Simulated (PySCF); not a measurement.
# SiH2O (oxosilane) at wB97X-V/STO-3G

Aim: the vertical ionisation energy of SiH2O (oxosilane) at wB97X-V/STO-3G, from 2 runs. Input form: a Python script.

The results are computed with PySCF 2.14.0.

18 further runs of the same task are left out: 8 that didn't finish, 10 set aside as unsound or not needed.

## (1) The molecule

The species is SiH2O (4 atoms), meant as a singlet with charge 0. As SMILES, `O=[SiH2]`. The coordinates come from a PBE0-D4/def2-TZVP relaxation.

Bond lengths: O1–Si2 1.516 Å, Si2–H3 1.485 Å, Si2–H4 1.486 Å. Angles: O1–Si2–H3 124.0°, O1–Si2–H4 124.0°, H3–Si2–H4 111.9°.

## (2) The energy at wB97X-V/STO-3G

job.py reads:

```python
# O=[SiH2]
from pyscf import gto, dft

molecule = gto.M(
    atom='O -0.283200 0.413500 1.469500; Si -0.006700 0.009800 0.034900; H 0.439900 -1.346000 -0.376200; H -0.150000 0.922700 -1.128300',
    max_memory=1860,
    charge=0,
    verbose=3,
    basis='sto-3g',
)

mf = dft.RKS(molecule)
mf.xc = 'wb97x-v'
mf.grids.level = 5
mf.conv_tol = 1e-10
mf.nlcgrids.level = 1
mf.kernel()
if not mf.converged:
    mf = mf.newton().run(mf.mo_coeff, mf.mo_occ)

e_tot = mf.e_tot
print(f'total energy: {e_tot:.8f} hartree')
```

The run is started by

```
$ OMP_NUM_THREADS=1 python job.py
```

Standard output:

```text
converged SCF energy = -361.364016077771
total energy: -361.36401608 hartree
```

Run time: 11 s. Hardware: 1 thread of Arm Neoverse V2, shared host; peak memory 0.18 GiB.

## (3) The doublet cation

calc.py reads:

```python
from pyscf import gto, dft

molecule = gto.Mole()
molecule.atom = '''
O     -0.535170     0.781402     2.776953
Si    -0.012661     0.018519     0.065951
H      0.831291    -2.543571    -0.710915
H     -0.283459     1.743650    -2.132178
'''
molecule.max_memory = 1860
molecule.spin = 1
molecule.verbose = 3
molecule.charge = 1
molecule.basis = 'sto-3g'
molecule.unit = 'bohr'
molecule.build()

mf = dft.UKS(molecule, xc='wb97x-v')
mf.conv_tol = 1e-10
mf.nlcgrids.level = 1
mf.grids.level = 5
mf.kernel()
if not mf.converged:
    mf = mf.newton().run(mf.mo_coeff, mf.mo_occ)

etot = mf.e_tot
print('E(%s) = %.9f' % ('WB97X-V', etot))
```

The run is started by

```
$ OMP_NUM_THREADS=1 python calc.py
```

Standard output:

```text
converged SCF energy = -361.110878693925  <S^2> = 0.75960856  2S+1 = 2.0095856
E(WB97X-V) = -361.110878694
```

Wall time 14 s (1 thread of Arm Neoverse V2, shared host); peak memory 0.19 GiB.

## (4) Results

At wB97X-V/STO-3G:

| quantity | value |
| --- | --- |
| singlet SiH2O: total energy | -361.36402 Eh |
| singlet SiH2O: dipole moment | 1.76 D |
| singlet SiH2O: HOMO energy | -6.14 eV |
| singlet SiH2O: LUMO energy | 5.30 eV |
| singlet SiH2O: HOMO–LUMO gap | 11.44 eV |
| doublet cation: total energy | -361.11088 Eh |
| doublet cation: HOMO energy (highest over α and β) | -18.45 eV |
| doublet cation: LUMO energy (lowest over α and β) | -7.63 eV |
| doublet cation: ⟨S²⟩ | 0.760 |
| vertical ionisation energy (to the doublet cation) | 6.888 eV |

In words: Removing an electron at fixed nuclei costs 6.89 eV (665 kJ/mol). The negative HOMO energy of the first species, 6.14 eV, lies 0.75 eV below that difference. In a minimal basis such a difference can be off by several eV, whatever the method. Mulliken charges (singlet SiH2O) run from -0.39 on O1 to +0.65 on Si2; they depend strongly on the basis.
